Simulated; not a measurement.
## Bcc Cr, antiferromagnetic or non-magnetic by level: polycrystal shear modulus by level of theory

No measured value is used here.

```
level (code)     value (GPa)  cell (Å³/atom)
---------------  -----------  --------------
LDA             136           10.84
PBE             126           11.77
PBEsol          131           11.14
```

Spin-polarised runs: PBE (opposed moments). With LDA and PBEsol the moments vanished, and the shear moduli are those of the non-magnetic crystal, run without spin. LDA, PBE, PBEsol: shear constants of such metals converge slowly with the k mesh. PBE: the commensurate order stands in for chromium's spin-density wave. Each level is taken at its own relaxed cell. The program's density-functional and Hartree–Fock values are scalar-relativistic unless marked +SOC, with PAW data made under PBE.

The program is a code for electronic structure.
